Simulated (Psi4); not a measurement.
# SiH (SMILES [SiH]) at U-wB97X-V/pcSseg-2, part 2 of 2

Psi4 1.11. Earlier steps stand in the parts before.

**3. The singlet cation, same level**

Contents of job.dat:

```
memory 1600 MB

molecule mol {
  1 1
  Si     0.00000000     0.00000000     0.00000000
  H      0.00000000     0.00000000     2.86588305
  units bohr
  symmetry c1
}

set globals {
  reference uks
  scf_type direct
}

E, wfn = energy("wb97x-v/pcSseg-2", return_wfn=True)
```

Command:

```
psi4 job.dat job.out -n 1
```

job.out:

```text
Psi4 1.11 release

   => Loading Basis Set <=

    Name: PCSSEG-2
    Role: ORBITAL
    Keyword: BASIS

         ---------------------------------------------------------
                                   SCF
                              UKS Reference
                        1 Threads,   1525 MiB Core
         ---------------------------------------------------------

  ==> Geometry <==

    Molecular point group: c1
    Full point group: C_inf_v

    Geometry (in Bohr), charge = 1, multiplicity = 1:

       Center              X                  Y                   Z               Mass
    ------------   -----------------  -----------------  -----------------  -----------------
         SI           0.000000000000     0.000000000000    -0.099649247314    27.976926534650
         H            0.000000000000     0.000000000000     2.766233802686     1.007825032230

  Running in c1 symmetry.

  Rotational constants: A = ************  B =      7.53463  C =      7.53463 [cm^-1]
  Rotational constants: A = ************  B = 225882.42671  C = 225882.42671 [MHz]
  Nuclear repulsion =    4.885056283088733

  Charge       = 1
  Multiplicity = 1
  Electrons    = 14
  Nalpha       = 7
  Nbeta        = 7

  ==> Algorithm <==

  SCF Algorithm Type is DIRECT.
  DIIS enabled.
  MOM disabled.
  Fractional occupation disabled.
  Guess Type is SAD.
  Energy threshold   = 1.00e-06
  Density threshold  = 1.00e-06
  Integral threshold = 1.00e-12

  ==> Primary Basis <==

  Basis Set: PCSSEG-2
    Blend: PCSSEG-2
    Number of shells: 21
    Number of basis functions: 57
    Number of Cartesian functions: 63
    Spherical Harmonics?: true
    Max angular momentum: 3

  ==> DFT Potential <==

   => LibXC <=

    Version 7.1.2

   => Composite Functional: WB97X-V <=

    wB97X-V Hyb-GGA Exchange-Correlation Functional

    Deriv               =              1
    GGA                 =           TRUE
    Meta                =          FALSE

    Exchange Hybrid     =           TRUE
    MP2 Hybrid          =          FALSE

   => Exchange-Correlation Functionals <=

    1.0000   wB97X-V range-separated functional

   => Exact (HF) Exchange <=

    0.8330            HF,LR [omega = 0.3000]
    0.1670               HF

   => LibXC Density Thresholds  <==

    XC_HYB_GGA_XC_WB97X_V:  1.00E-14

   => VV10 Non-Local Parameters <=

    VV10 B              =     6.0000E+00
    VV10 C              =     1.0000E-02

   => Molecular Quadrature <=

    Radial Scheme          =       TREUTLER
    Pruning Scheme         =           NONE
    Nuclear Scheme         =       TREUTLER

    Blocking Scheme        =         OCTREE
    BS radius alpha        =              1
    Pruning alpha          =              1
    Radial Points          =             75
    Spherical Points       =            302
    Total Points           =          43517
    Total Blocks           =            395
    Max Points             =            255
    Max Functions          =             57
    Weights Tolerance      =       1.00E-15

   => Loading Basis Set <=

    Name: (PCSSEG-2 AUX)
    Role: JKFIT
    Keyword: DF_BASIS_SCF

  Starting with a DF guess...

  ==> Integral Setup <==

  DFHelper Memory: AOs need 0.011 GiB; user supplied 1.056 GiB.
  SCF_SUBTYPE=INCORE selected. In-core MEM_DF algorithm will be used.
  Using in-core AOs.

  ==> MemDFJK: Density-Fitted J/K Matrices <==

    J tasked:                   Yes
    K tasked:                   Yes
    wK tasked:                  Yes
    Omega:                3.000E-01
    Memory [MiB]:              1081
    Algorithm:                 Core
    Schwarz Cutoff:           1E-12
    Mask sparsity (%):       0.0000
    Fitting Condition:        1E-10

   => Auxiliary Basis Set <=

  Basis Set: (PCSSEG-2 AUX)
    Blend: DEF2-UNIVERSAL-JKFIT
    Number of shells: 44
    Number of basis functions: 146
    Number of Cartesian functions: 175
    Spherical Harmonics?: true
    Max angular momentum: 4

  Cached 100.0% of DFT collocation blocks in 0.062 [GiB].

  Minimum eigenvalue in the overlap matrix is 1.4602438513E-02.
  Reciprocal condition number of the overlap matrix is 3.5482639565E-03.
    Using symmetric orthogonalization.

  ==> Pre-Iterations <==

  SCF Guess: Superposition of Atomic Densities via on-the-fly atomic UHF (no occupation information).

   -------------------------
    Irrep   Nso     Nmo
   -------------------------
     A         57      57
   -------------------------
    Total      57      57
   -------------------------

  ==> Iterations <==

                           Total Energy        Delta E     RMS |[F,P]|

   @DF-UKS iter SAD:  -289.38951186817212   -2.89390e+02   0.00000e+00
   @DF-UKS iter   1:  -289.63625845891744   -2.46747e-01   3.67476e-03 ADIIS/DIIS
   @DF-UKS iter   2:  -289.65219660958417   -1.59382e-02   1.00949e-03 ADIIS/DIIS
   @DF-UKS iter   3:  -289.65271444505640   -5.17835e-04   1.58371e-04 ADIIS/DIIS
   @DF-UKS iter   4:  -289.65277119555088   -5.67505e-05   3.09299e-05 DIIS
   @DF-UKS iter   5:  -289.65277264947434   -1.45392e-06   4.08074e-06 DIIS
   @DF-UKS iter   6:  -289.65277272983946   -8.03651e-08   5.13099e-07 DIIS

  DF guess converged.

  ==> DirectJK: Integral-Direct J/K Matrices <==

    J tasked:                  Yes
    K tasked:                  Yes
    wK tasked:                 Yes
    Omega:               3.000E-01
    Integrals threads:           1
    Screening Type:           CSAM
    Screening Cutoff:        1E-12
    Incremental Fock:           No

   @UKS iter   7:  -289.65273210186439   -2.89653e+02   6.02220e-06 DIIS
   @UKS iter   8:  -289.65273213943453   -3.75701e-08   6.77379e-07 DIIS
  Energy and wave function converged.

  ==> Post-Iterations <==

   Electrons on quadrature grid:
      Nalpha   =    7.0000000865 ; deviation = 8.647e-08
      Nbeta    =    7.0000000865 ; deviation = 8.647e-08
      Ntotal   =   14.0000001729 ; deviation = 1.729e-07

   @Spin Contamination Metric:  -1.243449788E-14
   @S^2 Expected:                0.000000000E+00
   @S^2 Observed:               -1.243449788E-14
   @S   Expected:                0.000000000E+00
   @S   Observed:                0.000000000E+00

    Orbital Energies [Eh]
    ---------------------

    Alpha Occupied:

       1A    -66.518638     2A     -5.761864     3A     -4.115557
       4A     -4.115557     5A     -4.102461     6A     -0.884358
       7A     -0.652049

    Alpha Virtual:

       8A     -0.301066     9A     -0.301066    10A     -0.113301
      11A     -0.023453    12A      0.000081    13A      0.000081
      14A      0.016469    15A      0.210068    16A      0.229947
      17A      0.229947    18A      0.274660    19A      0.274660
      20A      0.454253    21A      0.689636    22A      0.689636
      23A      0.700700    24A      0.744009    25A      0.744009
      26A      1.141086    27A      1.383824    28A      1.383824
      29A      1.386466    30A      1.386466    31A      1.399708
      32A      1.556881    33A      1.556881    34A      1.802075
      35A      2.774703    36A      2.774703    37A      2.845969
      38A      2.845969    39A      3.088288    40A      3.594927
      41A      3.594927    42A      3.656232    43A      3.688219
      44A      3.688232    45A      4.015053    46A      4.015053
      47A      4.366595    48A      4.366595    49A      4.533667
      50A      4.879799    51A     12.655781    52A     13.802350
      53A     13.802350    54A     14.078905    55A     50.811513
      56A     50.811513    57A     50.965355

    Beta Occupied:

       1A    -66.518638     2A     -5.761864     3A     -4.115557
       4A     -4.115557     5A     -4.102461     6A     -0.884358
       7A     -0.652049

    Beta Virtual:

       8A     -0.301066     9A     -0.301066    10A     -0.113301
      11A     -0.023453    12A      0.000081    13A      0.000081
      14A      0.016469    15A      0.210068    16A      0.229947
      17A      0.229947    18A      0.274660    19A      0.274660
      20A      0.454253    21A      0.689636    22A      0.689636
      23A      0.700700    24A      0.744009    25A      0.744009
      26A      1.141086    27A      1.383824    28A      1.383824
      29A      1.386466    30A      1.386466    31A      1.399708
      32A      1.556881    33A      1.556881    34A      1.802075
      35A      2.774703    36A      2.774703    37A      2.845969
      38A      2.845969    39A      3.088288    40A      3.594927
      41A      3.594927    42A      3.656232    43A      3.688219
      44A      3.688232    45A      4.015053    46A      4.015053
      47A      4.366595    48A      4.366595    49A      4.533667
      50A      4.879799    51A     12.655781    52A     13.802350
      53A     13.802350    54A     14.078905    55A     50.811513
      56A     50.811513    57A     50.965355

    Final Occupation by Irrep:
              A
    DOCC [     7 ]
    SOCC [     0 ]
    NA   [     7 ]
    NB   [     7 ]

  @UKS Final Energy:  -289.65273213943453

   => Energetics <=

    Nuclear Repulsion Energy =              4.8850562830887325
    One-Electron Energy =                -406.0922595486944715
    Two-Electron Energy =                 127.1687057995146120
    DFT Exchange-Correlation Energy =     -15.6754602887916867
    Empirical Dispersion Energy =           0.0000000000000000
    VV10 Nonlocal Energy =                  0.0612256154482640
    Total Energy =                       -289.6527321394345336

  UHF NO Occupations:
  HONO-2 :    5  A 2.0000000
  HONO-1 :    6  A 2.0000000
  HONO-0 :    7  A 2.0000000
  LUNO+0 :    8  A 0.0000000
  LUNO+1 :    9  A 0.0000000
  LUNO+2 :   10  A 0.0000000
  LUNO+3 :   11  A 0.0000000

Computation Completed

Properties will be evaluated at   0.000000,   0.000000,   0.000000 [a0]

Properties computed using the SCF density matrix

 Multipole Moments:

 ------------------------------------------------------------------------------------
     Multipole            Electronic (a.u.)      Nuclear  (a.u.)        Total (a.u.)
 ------------------------------------------------------------------------------------

 L = 1.  Multiply by 2.5417464519 to convert [e a0] to [Debye]
 Dipole X            :          0.0000000            0.0000000            0.0000000
 Dipole Y            :          0.0000000            0.0000000            0.0000000
 Dipole Z            :         -1.1595998            1.3711443            0.2115446
 Magnitude           :                                                    0.2115446

 ------------------------------------------------------------------------------------

	total time  =         15 seconds =       0.25 minutes

    Psi4 run time: 0:00:15.02
```

It took 17 s on 1 thread of Intel Xeon Platinum 8259CL at 2.50GHz (Skylake/Cascade Lake), shared host; peak memory 0.28 GiB.

**4. Outcome**

What follows sums up all 2 parts.

Level: U-wB97X-V/pcSseg-2.

| quantity | value |
| --- | --- |
| doublet SiH: total energy | -289.94263 Eh |
| doublet SiH: dipole moment | 0.29 D |
| doublet SiH: HOMO energy (highest over α and β) | -7.56 eV |
| doublet SiH: LUMO energy (lowest over α and β) | -1.04 eV |
| doublet SiH: ⟨S²⟩ | 0.754 |
| singlet cation: total energy | -289.65273 Eh |
| singlet cation: HOMO energy | -17.74 eV |
| singlet cation: LUMO energy | -8.19 eV |
| singlet cation: HOMO–LUMO gap | 9.55 eV |
| vertical ionisation energy (to the singlet cation) | 7.888 eV |

What this shows: The vertical ionisation energy comes to 7.89 eV (182 kcal/mol). 
